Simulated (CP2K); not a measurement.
**C2H6Al (SMILES [CH3][Al][CH3]) at MNDO**

What is the energy difference between two shapes of C2H6Al at MNDO? 

The results are computed with CP2K 2026.2.

5 further runs of the same task are left out: 4 that didn't finish, 1 set aside as unsound or not needed.

## Step 1: The system as given

The species is C2H6Al (9 atoms), meant as a doublet with charge 0. SMILES: `[CH3][Al][CH3]`. Geometry: relaxed at PBE0-D4/def2-TZVP.

Bond lengths: C1–Al2 1.972 Å, Al2–C3 1.969 Å, C1–H4 1.095 Å, C1–H5 1.095 Å, C1–H6 1.095 Å, C3–H7 1.097 Å, C3–H8 1.097 Å, C3–H9 1.091 Å. Some angles: C1–Al2–C3 118.6°, Al2–C1–H4 111.5°, Al2–C1–H5 111.1°, Al2–C1–H6 111.0°, Al2–C3–H7 109.3°, Al2–C3–H8 109.4°, Al2–C3–H9 114.5°, H4–C1–H5 108.3°, H4–C1–H6 108.2°, H5–C1–H6 106.6°.

## Step 2: Energy and forces at MNDO

molecule.inp reads:

```
&GLOBAL
   PROJECT_NAME molecule
   RUN_TYPE ENERGY_FORCE
   PRINT_LEVEL MEDIUM
&END
&FORCE_EVAL
   METHOD QS
   &DFT
      CHARGE 0
      MULTIPLICITY 2
      UNRESTRICTED_KOHN_SHAM T
      &QS
         METHOD MNDO
         EPS_DEFAULT 1.0E-10
         &SE
            &COULOMB
               CUTOFF [angstrom] 50
               RC_RANGE [angstrom] 0
            &END
            &EXCHANGE
               CUTOFF [angstrom] 50
               RC_RANGE [angstrom] 0
            &END
         &END
      &END
      &POISSON
         PERIODIC NONE
         POISSON_SOLVER ANALYTIC
      &END
      &SCF
         SCF_GUESS ATOMIC
         EPS_SCF 1.0E-07
         MAX_SCF 40
         &OT ON
            MINIMIZER DIIS
            PRECONDITIONER FULL_ALL
         &END
         &OUTER_SCF
            EPS_SCF 1.0E-07
            MAX_SCF 5
         &END
      &END
      &PRINT
         &MOMENTS
            PERIODIC F
            REFERENCE COM
            MAX_MOMENT 1
         &END
         &MO_CUBES
            NLUMO 5
            NHOMO -1
            WRITE_CUBE F
         &END
         &HIRSHFELD OFF
         &END
      &END
   &END
   &SUBSYS
      &CELL
         ABC [angstrom] 13.2 13.8 13.5
         PERIODIC NONE
      &END
      &COORD
         C     -0.810700     1.130600    -0.941500
         Al     0.731000     0.705500     0.211900
         C      0.877300    -1.111400     0.957800
         H     -1.467800     0.264500    -1.069000
         H     -0.481900     1.460900    -1.931900
         H     -1.401500     1.950000    -0.519700
         H      0.915300    -1.838200     0.137400
         H     -0.021800    -1.337900     1.543500
         H      1.748700    -1.270300     1.594400
      &END
      &TOPOLOGY
         &CENTER_COORDINATES
         &END
      &END
   &END
   &PRINT
      &FORCES ON
      &END
   &END
&END
```

Command:

```bash
$ OMP_NUM_THREADS=1 cp2k.psmp -i molecule.inp > molecule.out 2>&1
```

The log of the run:

```text
CP2K| version string:                                       CP2K version 2026.2
[...]
 GLOBAL| Method name                                                        CP2K
[...]
 GLOBAL| Run type                                                   ENERGY_FORCE
[...]
                             - Atoms:                                          9
[...]
                             - Spherical basis functions:                     18
[...]
 Number of electrons:                                                          9
[...]
     1 OT DIIS     0.15E+00    0.0     0.23907829       -10.4430483687 -1.04E+01
[...]
    12 OT DIIS     0.15E+00    0.0     0.00000010       -14.2615131411 -7.35E-13
  *** SCF run converged in    12 steps ***
  Core-core repulsion energy [eV]:                            700.64587746378936
  Core Hamiltonian energy [eV]:                              -569.51917249805297
  Two-electron integral energy [eV]:                        -1038.40442684457275
  Electronic energy [eV]:                                   -1088.72138592033934
  Total energy [eV]:                                         -388.07550845654998
  Atomic reference energy [eV]:                               388.74707302599461
  Heat of formation [kcal/mol]:                                15.48664810289058
[...]
 SE_DIPOLE| Moment [Debye]         -0.51927276      -0.52265486      -0.14974238
 SE_DIPOLE| Derivative [a.u.]       0.00000000       0.00000000       0.00000000
 *** WARNING in qs_scf_post_se.F:140 :: Printing of MO cube files not ***
 *** implemented for Semi-Empirical method.                           ***
 ENERGY| Total FORCE_EVAL ( QS ) energy [hartree]            -14.261513141055829
 FORCES| Atomic forces [hartree/bohr]
 FORCES|   Atom     x               y               z               |f|
 FORCES|      1  3.63078107E-02 -7.46690542E-03  2.63784244E-02   4.54954181E-02
 FORCES|      2 -3.19524567E-02 -3.21690015E-02 -9.21012855E-03   4.62669495E-02
 FORCES|      3 -6.59409180E-03  4.10046882E-02 -1.90897758E-02   4.57087086E-02
 FORCES|      4 -3.23054515E-03 -7.00057339E-03  2.77018491E-04   7.71499766E-03
 FORCES|      5  5.37609791E-03  6.99348530E-04 -7.22086002E-03   9.02952582E-03
 FORCES|      6 -3.43477700E-03  5.39879090E-03  6.31874974E-03   8.99284351E-03
 FORCES|      7  1.81826548E-03 -3.33997793E-03 -7.17107671E-03   8.11701196E-03
 FORCES|      8 -6.23171846E-03  1.02046566E-03  5.03067823E-03   8.07362301E-03
 FORCES|      9  7.94141506E-03  1.85316494E-03  4.68697017E-03   9.40574202E-03
 FORCES| Sum     1.31838984E-16 -2.49800181E-16 -2.77555756E-16
 FORCES| Total atomic force                                       3.96003593E-16
[...]
```

It took 0.79 s on 1 thread of Arm Neoverse V2, shared host.

## Step 3: The distorted shape

calc.inp reads:

```
&GLOBAL
  PROJECT calc
  RUN_TYPE ENERGY_FORCE
  PRINT_LEVEL MEDIUM
&END GLOBAL

&FORCE_EVAL
  METHOD QS
  &DFT
    MULTIPLICITY 2
    UKS T
    &QS
      METHOD MNDO
      EPS_DEFAULT 1.0E-10
      &SE
        &COULOMB
          CUTOFF [angstrom] 50
          RC_RANGE [angstrom] 0
        &END COULOMB
        &EXCHANGE
          CUTOFF [angstrom] 50
          RC_RANGE [angstrom] 0
        &END EXCHANGE
      &END SE
    &END QS
    ! cluster boundary conditions
    &POISSON
      PERIODIC NONE
      POISSON_SOLVER ANALYTIC
    &END POISSON
    ! SCF settings
    &SCF
      SCF_GUESS ATOMIC
      EPS_SCF 1.0E-07
      MAX_SCF 40
      &OT
        MINIMIZER DIIS
        PRECONDITIONER FULL_ALL
      &END OT
      &OUTER_SCF
        EPS_SCF 1.0E-07
        MAX_SCF 5
      &END OUTER_SCF
    &END SCF
    ! extra output
    &PRINT
      &MOMENTS
        PERIODIC F
        REFERENCE COM
        MAX_MOMENT 1
      &END MOMENTS
      &MO_CUBES
        NLUMO 5
        NHOMO -1
        WRITE_CUBE F
      &END MO_CUBES
      &HIRSHFELD OFF
      &END HIRSHFELD
    &END PRINT
  &END DFT
  &SUBSYS
    ! vacuum box
    &CELL
      ABC 13.3 13.7 13.6
      PERIODIC NONE
    &END CELL
    &COORD
      C     -0.866164     1.049942    -0.856880
      Al     0.728001     0.707440     0.215804
      C      0.811406    -1.089313     1.035341
      H     -1.420623     0.207018    -1.106371
      H     -0.617528     1.573180    -1.934702
      H     -1.429649     1.982146    -0.610619
      H      0.887767    -1.760891     0.186588
      H     -0.075521    -1.195754     1.559499
      H      1.852835    -1.248723     1.623263
    &END COORD
    &TOPOLOGY
      &CENTER_COORDINATES
      &END CENTER_COORDINATES
    &END TOPOLOGY
  &END SUBSYS
  &PRINT
    &FORCES ON
    &END FORCES
  &END PRINT
&END FORCE_EVAL
```

Command:

```bash
$ OMP_NUM_THREADS=1 cp2k.psmp calc.inp > calc.out
```

The log of the run:

```text
CP2K| version string:                                       CP2K version 2026.2
[...]
 GLOBAL| Method name                                                        CP2K
[...]
 GLOBAL| Run type                                                   ENERGY_FORCE
[...]
                             - Atoms:                                          9
[...]
                             - Spherical basis functions:                     18
[...]
 Number of electrons:                                                          9
[...]
     1 OT DIIS     0.15E+00    0.0     0.23818183       -10.4071817559 -1.04E+01
[...]
    13 OT DIIS     0.15E+00    0.0     0.00000004       -14.2280430287 -4.38E-12
  *** SCF run converged in    13 steps ***
  Core-core repulsion energy [eV]:                            699.49967924503460
  Core Hamiltonian energy [eV]:                              -568.36742674782602
  Two-electron integral energy [eV]:                        -1036.59398575494674
  Electronic energy [eV]:                                   -1086.66441962529939
  Total energy [eV]:                                         -387.16474038026485
  Atomic reference energy [eV]:                               388.74707302599461
  Heat of formation [kcal/mol]:                                36.48946055388041
[...]
 SE_DIPOLE| Moment [Debye]         -0.44222698      -0.46250862      -0.20238965
 SE_DIPOLE| Derivative [a.u.]       0.00000000       0.00000000       0.00000000
 *** WARNING in qs_scf_post_se.F:140 :: Printing of MO cube files not ***
 *** implemented for Semi-Empirical method.                           ***
 ENERGY| Total FORCE_EVAL ( QS ) energy [hartree]            -14.228043028652667
 FORCES| Atomic forces [hartree/bohr]
 FORCES|   Atom     x               y               z               |f|
 FORCES|      1  7.08451528E-02  8.43058759E-02 -3.98973923E-02   1.17125225E-01
 FORCES|      2 -3.71611333E-02 -3.03380690E-02 -6.67289063E-03   4.84342413E-02
 FORCES|      3  9.73255483E-02  5.56384677E-02 -2.27169574E-02   1.14385146E-01
 FORCES|      4 -3.07543710E-02 -3.72676023E-02 -1.39637294E-03   4.83389633E-02
 FORCES|      5  5.68657606E-03 -3.59729767E-02  4.22272918E-02   5.57632170E-02
 FORCES|      6 -7.46885543E-03 -1.68554507E-02  2.28161719E-02   2.93337301E-02
 FORCES|      7 -2.94836693E-03 -1.39643778E-02 -9.49035926E-03   1.71395342E-02
 FORCES|      8 -3.62140349E-02 -1.33738034E-02  3.51814770E-02   5.22307502E-02
 FORCES|      9 -5.93105155E-02  7.82793626E-03 -2.00509682E-02   6.30956034E-02
 FORCES| Sum     1.80411242E-16  3.60822483E-16 -4.16333634E-17
 FORCES| Total atomic force                                       4.05554457E-16
[...]
```

It took 0.81 s on 1 thread of Arm Neoverse V2, shared host.

## Step 4: Outcome

Level: MNDO.

```
                                                  quantity          value
                                 first shape: total energy   -14.26151 Eh
                                first shape: dipole moment         0.75 D
    first shape: heat of formation at this unrelaxed shape  15.5 kcal/mol
                     first shape: largest force on an atom     2.379 eV/Å
                             distorted shape: total energy   -14.22804 Eh
                            distorted shape: dipole moment         0.67 D
distorted shape: heat of formation at this unrelaxed shape  36.5 kcal/mol
                 distorted shape: largest force on an atom     6.023 eV/Å
                    energy change with the atoms displaced       0.911 eV
```

**Reading.** With the atoms displaced the energy rises by 0.91 eV (87.9 kJ/mol). The first shape isn't relaxed at this level, so the change isn't measured from a minimum. The largest force (first shape) is 2.38 eV/Å: the shape isn't a stationary point for this species at this level.
